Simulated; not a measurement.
The first iterations of a band of C₃H₅FO (10 atoms, charge 0, multiplicity 1).

Method: RKS PBE-D4/6-31G*.

```json
{
  "movable images": "5",
  "climbing image": "yes",
  "spring": "5.0 eV/Å²",
  "optimiser": "quadratic models (default)",
  "start path": "through a guess of the saddle point",
  "force threshold": "0.05 eV/Å",
  "iteration limit": "60",
  "end points": "relaxed"
}
```

Image 0:

```xyz
10
Properties=species:S:1:pos:R:3
C 0.981 -0.325 0.710
C -0.210 -0.614 -0.142
F -0.452 -1.955 -0.287
C -1.046 0.239 -0.765
O -0.993 1.611 -0.761
H 1.898 -0.766 0.277
H 1.157 0.759 0.827
H 0.857 -0.752 1.722
H -1.883 -0.136 -1.360
H -0.226 1.888 -0.218
```

Image 6:

```xyz
10
Properties=species:S:1:pos:R:3
C 1.056 -0.408 0.635
C -0.240 -0.880 0.062
F -0.431 -2.232 0.263
C -1.280 -0.322 -0.607
O -0.718 1.482 -0.711
H 1.899 -0.959 0.178
H 1.202 0.668 0.465
H 1.089 -0.605 1.722
H -0.911 1.456 -1.675
H -1.583 1.749 -0.328
```

| iteration | highest image above the first end (eV) | largest band force component (eV/Å) |
| --- | --- | --- |
| 1 | 11.548 | 48.098 |
| 2 | 5.497 | 9.331 |
| 3 | 4.941 | 5.359 |
| 4 | 4.451 | 2.653 |
| 5 | 3.967 | 2.227 |
| 6 | 3.720 | 2.669 |
| 7 | 3.670 | 2.685 |

Q: Does the band converge within its limit, and where does its top end?

A: It converged. It ended after 23 iterations with the highest image 3.669 eV above the first end. The profile has 2 maxima (images 1, 5) with wells between them (image 2): this band takes more than one step, which may be the mechanism or a detour left from its start path. Neighbouring images differ by up to 1.9 eV, so the band resolves the path poorly. A vibrational analysis at the climbing image gives one clearly imaginary mode, 679i cm⁻¹: a first-order saddle point. The orbitals stay closed-shell, which can raise the energy where a bond breaks towards radicals; this wasn't checked here.

Time of the run: 78 s on 2 threads of Intel(R) Xeon(R) 6975P-C (Granite Rapids) (shared host), peak memory 0.18 GiB.
